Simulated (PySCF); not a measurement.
# NH3: NMR shifts at several levels of theory, part 2 of 2

PySCF 2.14.0. Atoms count from 0. Earlier steps stand in the parts before.

## 8. Shielding tensors: BP86/6-31G*

What the job is given:

```
{"job": {"kind": "nmr", "xc": "BP86", "basis": "6-31G*", "pop": false}, "charge": 0, "multiplicity": 1}
N      0.005567     0.002694     0.269341
H      0.924501    -0.196064    -0.106804
H     -0.630350    -0.700539    -0.086466
H     -0.289484     0.898682    -0.098925
```

Level: GIAO BP86/6-31G* NMR shielding, non-relativistic, gas phase.

Output:

```text
coarse grid: 2928 points
cycle   1  E = -56.5094505590  dE = -4.119e-02  |g| = 4.745e-01  |ddm| = 1.462e+00
cycle   2  E = -56.4302553485  dE =  7.920e-02  |g| = 7.551e-01  |ddm| = 9.213e-01
cycle   3  E = -56.5584554319  dE = -1.282e-01  |g| = 2.460e-02  |ddm| = 6.025e-01
cycle   4  E = -56.5585930790  dE = -1.376e-04  |g| = 2.526e-03  |ddm| = 2.877e-02
cycle   5  E = -56.5585945149  dE = -1.436e-06  |g| = 3.454e-04  |ddm| = 2.860e-03
final grid: 27112 points
cycle   6  E = -56.5445591538  dE = -3.910e-06  |g| = 6.002e-03  |ddm| = 7.933e-03
cycle   7  E = -56.5445453668  dE =  1.379e-05  |g| = 9.995e-03  |ddm| = 1.150e-02
cycle   8  E = -56.5445668056  dE = -2.144e-05  |g| = 9.372e-05  |ddm| = 7.077e-03
cycle   9  E = -56.5445668075  dE = -1.901e-09  |g| = 7.247e-06  |ddm| = 9.557e-05
cycle  10  E = -56.5445668075  dE = -1.228e-11  |g| = 1.021e-06  |ddm| = 7.362e-06
converged SCF energy = -56.5445668075

GIAO shielding tensors (ppm)
atom      isotropic    diamagn.    paramagn.     s11        s22        s33       span
  0 N      258.753     316.865     -58.112    229.892    273.174    273.192     43.300
  1 H       32.878      30.069       2.809     27.360     28.522     42.753     15.393
  2 H       32.875      30.068       2.808     27.358     28.519     42.748     15.390
  3 H       32.876      30.068       2.808     27.359     28.520     42.749     15.390
```

Wall time 0.3 s (1 thread, shared host).

This run: δ N0 0.0, H1 -0.53 ppm (means over like atoms).

## 9. Nuclear shieldings: OPBE/6-31G*

What the job is given:

```
{"job": {"kind": "nmr", "xc": "OPBE", "basis": "6-31G*", "pop": false}, "charge": 0, "multiplicity": 1}
N      0.005567     0.002694     0.269341
H      0.924501    -0.196064    -0.106804
H     -0.630350    -0.700539    -0.086466
H     -0.289484     0.898682    -0.098925
```

With the program's defaults for keys left out, this is: GIAO OPBE/6-31G* NMR shielding, non-relativistic, gas phase.

Output:

```text
coarse grid: 2928 points
cycle   1  E = -56.4934585973  dE = -5.476e-02  |g| = 4.581e-01  |ddm| = 1.463e+00
cycle   2  E = -56.4292646031  dE =  6.419e-02  |g| = 6.960e-01  |ddm| = 9.176e-01
cycle   3  E = -56.5399003549  dE = -1.106e-01  |g| = 2.366e-02  |ddm| = 5.885e-01
cycle   4  E = -56.5400219895  dE = -1.216e-04  |g| = 2.177e-03  |ddm| = 2.477e-02
cycle   5  E = -56.5400230967  dE = -1.107e-06  |g| = 1.267e-04  |ddm| = 2.533e-03
final grid: 27112 points
cycle   6  E = -56.5219521781  dE = -1.525e-05  |g| = 7.627e-03  |ddm| = 1.291e-02
cycle   7  E = -56.5219342723  dE =  1.791e-05  |g| = 1.183e-02  |ddm| = 1.460e-02
cycle   8  E = -56.5219648843  dE = -3.061e-05  |g| = 1.699e-04  |ddm| = 8.831e-03
cycle   9  E = -56.5219648905  dE = -6.188e-09  |g| = 9.776e-06  |ddm| = 1.612e-04
cycle  10  E = -56.5219648905  dE = -2.184e-11  |g| = 1.207e-06  |ddm| = 1.100e-05
converged SCF energy = -56.5219648905

GIAO shielding tensors (ppm)
atom      isotropic    diamagn.    paramagn.     s11        s22        s33       span
  0 N      258.745     318.263     -59.518    230.553    272.831    272.849     42.296
  1 H       32.924      30.170       2.754     27.430     28.576     42.766     15.337
  2 H       32.921      30.169       2.752     27.428     28.574     42.761     15.333
  3 H       32.922      30.169       2.753     27.429     28.574     42.763     15.334
```

Run time: 0.3 s. Hardware: 1 thread, shared host.

In short: δ N0 0.0, H1 -0.53 ppm (means over like atoms).

## 10. NMR shieldings: KT2/6-31G*

What the job is given:

```
{"job": {"kind": "nmr", "xc": "KT2", "basis": "6-31G*", "pop": false}, "charge": 0, "multiplicity": 1}
N      0.005567     0.002694     0.269341
H      0.924501    -0.196064    -0.106804
H     -0.630350    -0.700539    -0.086466
H     -0.289484     0.898682    -0.098925
```

With the program's defaults for keys left out, this is: GIAO KT2/6-31G* NMR shielding, non-relativistic, gas phase.

Output:

```text
coarse grid: 2928 points
cycle   1  E = -57.3641326345  dE = -4.194e-02  |g| = 4.588e-01  |ddm| = 1.462e+00
cycle   2  E = -57.2984628944  dE =  6.567e-02  |g| = 6.994e-01  |ddm| = 9.192e-01
cycle   3  E = -57.4115104438  dE = -1.130e-01  |g| = 1.970e-02  |ddm| = 5.952e-01
cycle   4  E = -57.4115998771  dE = -8.943e-05  |g| = 2.586e-03  |ddm| = 2.460e-02
cycle   5  E = -57.4116013040  dE = -1.427e-06  |g| = 3.046e-04  |ddm| = 2.461e-03
final grid: 27112 points
cycle   6  E = -57.3917201405  dE = -2.952e-05  |g| = 2.403e-03  |ddm| = 1.260e-02
cycle   7  E = -57.3917184883  dE =  1.652e-06  |g| = 3.626e-03  |ddm| = 4.216e-03
cycle   8  E = -57.3917213827  dE = -2.894e-06  |g| = 1.430e-04  |ddm| = 2.736e-03
cycle   9  E = -57.3917213872  dE = -4.466e-09  |g| = 9.239e-06  |ddm| = 1.389e-04
cycle  10  E = -57.3917213872  dE = -1.964e-11  |g| = 1.235e-06  |ddm| = 8.301e-06
converged SCF energy = -57.3917213872

GIAO shielding tensors (ppm)
atom      isotropic    diamagn.    paramagn.     s11        s22        s33       span
  0 N      259.163     317.606     -58.443    232.004    272.734    272.751     40.747
  1 H       32.921      30.121       2.800     27.421     28.611     42.731     15.311
  2 H       32.918      30.119       2.799     27.419     28.608     42.726     15.307
  3 H       32.919      30.119       2.799     27.420     28.609     42.728     15.308
```

Run time: 0.3 s. Hardware: 1 thread, shared host.

This run: δ N0 0.0, H1 -0.54 ppm (means over like atoms).

## 11. Nuclear shieldings: KT3/6-31G*

What the job is given:

```
{"job": {"kind": "nmr", "xc": "KT3", "basis": "6-31G*", "pop": false}, "charge": 0, "multiplicity": 1}
N      0.005567     0.002694     0.269341
H      0.924501    -0.196064    -0.106804
H     -0.630350    -0.700539    -0.086466
H     -0.289484     0.898682    -0.098925
```

Method: GIAO KT3/6-31G* NMR shielding, non-relativistic, gas phase.

Output:

```text
coarse grid: 2928 points
cycle   1  E = -57.3166496097  dE = -4.354e-02  |g| = 4.745e-01  |ddm| = 1.470e+00
cycle   2  E = -57.2440225286  dE =  7.263e-02  |g| = 7.263e-01  |ddm| = 1.012e+00
cycle   3  E = -57.3676520431  dE = -1.236e-01  |g| = 2.009e-02  |ddm| = 6.647e-01
cycle   4  E = -57.3677425102  dE = -9.047e-05  |g| = 2.602e-03  |ddm| = 2.465e-02
cycle   5  E = -57.3677440085  dE = -1.498e-06  |g| = 1.542e-04  |ddm| = 2.624e-03
final grid: 27112 points
cycle   6  E = -57.3477806852  dE = -2.968e-05  |g| = 1.854e-03  |ddm| = 1.255e-02
cycle   7  E = -57.3477798254  dE =  8.598e-07  |g| = 2.711e-03  |ddm| = 3.816e-03
cycle   8  E = -57.3477814591  dE = -1.634e-06  |g| = 1.617e-04  |ddm| = 2.217e-03
cycle   9  E = -57.3477814648  dE = -5.691e-09  |g| = 9.092e-06  |ddm| = 1.362e-04
cycle  10  E = -57.3477814648  dE = -1.862e-11  |g| = 1.345e-06  |ddm| = 7.836e-06
converged SCF energy = -57.3477814648

GIAO shielding tensors (ppm)
atom      isotropic    diamagn.    paramagn.     s11        s22        s33       span
  0 N      255.151     317.340     -62.189    228.185    268.625    268.643     40.458
  1 H       33.044      30.244       2.799     27.628     28.921     42.582     14.953
  2 H       33.041      30.243       2.798     27.627     28.919     42.577     14.950
  3 H       33.042      30.243       2.798     27.627     28.919     42.578     14.951
```

It took 0.3 s on 1 thread, shared host.

Key values: δ N0 0.0, H1 -0.48 ppm (means over like atoms).

## 12. NMR shieldings: B97-D/6-31G*

What the job is given:

```
{"job": {"kind": "nmr", "xc": "B97-D", "basis": "6-31G*", "pop": false}, "charge": 0, "multiplicity": 1}
N      0.005567     0.002694     0.269341
H      0.924501    -0.196064    -0.106804
H     -0.630350    -0.700539    -0.086466
H     -0.289484     0.898682    -0.098925
```

Method: GIAO B97-D/6-31G* NMR shielding, non-relativistic, gas phase.

Output:

```text
coarse grid: 2928 points
cycle   1  E = -56.4774703296  dE = -4.407e-02  |g| = 4.695e-01  |ddm| = 1.466e+00
cycle   2  E = -56.4042935829  dE =  7.318e-02  |g| = 7.329e-01  |ddm| = 9.268e-01
cycle   3  E = -56.5261302124  dE = -1.218e-01  |g| = 2.332e-02  |ddm| = 6.034e-01
cycle   4  E = -56.5262510064  dE = -1.208e-04  |g| = 2.377e-03  |ddm| = 2.605e-02
cycle   5  E = -56.5262522701  dE = -1.264e-06  |g| = 1.688e-04  |ddm| = 2.610e-03
final grid: 27112 points
cycle   6  E = -56.5106647078  dE = -9.613e-06  |g| = 1.647e-03  |ddm| = 7.005e-03
cycle   7  E = -56.5106639354  dE =  7.724e-07  |g| = 2.494e-03  |ddm| = 2.811e-03
cycle   8  E = -56.5106652777  dE = -1.342e-06  |g| = 1.314e-04  |ddm| = 1.846e-03
cycle   9  E = -56.5106652815  dE = -3.805e-09  |g| = 7.905e-06  |ddm| = 1.308e-04
cycle  10  E = -56.5106652815  dE = -1.494e-11  |g| = 9.943e-07  |ddm| = 7.902e-06
converged SCF energy = -56.5106652815

GIAO shielding tensors (ppm)
atom      isotropic    diamagn.    paramagn.     s11        s22        s33       span
  0 N      256.251     316.946     -60.694    227.773    270.481    270.500     42.726
  1 H       32.959      30.175       2.783     27.498     28.736     42.642     15.144
  2 H       32.956      30.174       2.782     27.497     28.733     42.637     15.141
  3 H       32.957      30.174       2.782     27.497     28.734     42.639     15.141
```

It took 0.3 s on 1 thread, shared host.

This run: δ N0 0.0, H1 -0.43 ppm (means over like atoms).

## 13. Nuclear shieldings: B3LYP/6-31G*

What the job is given:

```
{"job": {"kind": "nmr", "xc": "B3LYP", "basis": "6-31G*", "pop": false}, "charge": 0, "multiplicity": 1}
N      0.005567     0.002694     0.269341
H      0.924501    -0.196064    -0.106804
H     -0.630350    -0.700539    -0.086466
H     -0.289484     0.898682    -0.098925
```

Method: GIAO B3LYP/6-31G* NMR shielding, non-relativistic, gas phase.

Output:

```text
coarse grid: 2928 points
cycle   1  E = -56.5193261013  dE = -6.525e-02  |g| = 4.124e-01  |ddm| = 1.453e+00
cycle   2  E = -56.4943149225  dE =  2.501e-02  |g| = 5.329e-01  |ddm| = 6.773e-01
cycle   3  E = -56.5565961634  dE = -6.228e-02  |g| = 1.935e-02  |ddm| = 3.921e-01
cycle   4  E = -56.5566764437  dE = -8.028e-05  |g| = 1.474e-03  |ddm| = 1.740e-02
cycle   5  E = -56.5566768777  dE = -4.340e-07  |g| = 2.062e-04  |ddm| = 1.265e-03
final grid: 27112 points
cycle   6  E = -56.5464940271  dE = -2.494e-06  |g| = 4.281e-03  |ddm| = 5.274e-03
cycle   7  E = -56.5464908144  dE =  3.213e-06  |g| = 5.830e-03  |ddm| = 7.197e-03
cycle   8  E = -56.5464980328  dE = -7.218e-06  |g| = 5.200e-05  |ddm| = 3.957e-03
cycle   9  E = -56.5464980334  dE = -6.446e-10  |g| = 1.121e-05  |ddm| = 5.212e-05
converged SCF energy = -56.5464980334

GIAO shielding tensors (ppm)
atom      isotropic    diamagn.    paramagn.     s11        s22        s33       span
  0 N      257.929     316.807     -58.878    229.828    271.970    271.989     42.161
  1 H       32.859      30.069       2.790     27.315     28.543     42.720     15.404
  2 H       32.856      30.067       2.789     27.314     28.540     42.715     15.401
  3 H       32.857      30.068       2.789     27.315     28.540     42.716     15.402
```

Run time: 0.2 s. Hardware: 1 thread, shared host.

This run: δ N0 0.0, H1 -0.35 ppm (means over like atoms).

## 14. Run by run: NMR shifts

Isotropic shieldings (ppm), means over like atoms, with basis size and wall time:

```csv
run,H1,N0,functions,time
X3LYP/6-31G,33.39,260.0,15,0.2 s
PW91/6-31G,33.36,259.3,15,0.2 s
HF/6-31G*,32.79,263.3,20,0.1 s
LDA/6-31G*,32.50,265.1,20,0.2 s
PBE/6-31G*,32.87,258.8,20,0.3 s
BLYP/6-31G*,32.96,255.1,20,0.2 s
BP86/6-31G*,32.88,258.8,20,0.3 s
OPBE/6-31G*,32.92,258.7,20,0.3 s
KT2/6-31G*,32.92,259.2,20,0.3 s
KT3/6-31G*,33.04,255.2,20,0.3 s
B97-D/6-31G*,32.96,256.3,20,0.3 s
B3LYP/6-31G*,32.86,257.9,20,0.2 s
```

## 15. Outcome

The summary covers parts 1 to 2.

```
                                                            quantity               value
1H shifts against TMS (X3LYP/6-31G, means over atoms taken as alike)           -0.25 ppm
                                       shieldings of N (X3LYP/6-31G)        N0 260.0 ppm
                                        range of the shielding of N0  255.1 to 265.1 ppm
```

Single values in the summary come from the first run of each kind that ended normally (X3LYP/6-31G), which need not be the best level. At X3LYP/6-31G: The widest tensor belongs to N0: span 45 ppm, with a paramagnetic part of -56 ppm. Across the 12 runs the shielding of N0 moves most, between 255.1 (BLYP/6-31G*) and 265.1 ppm (LDA/6-31G*).
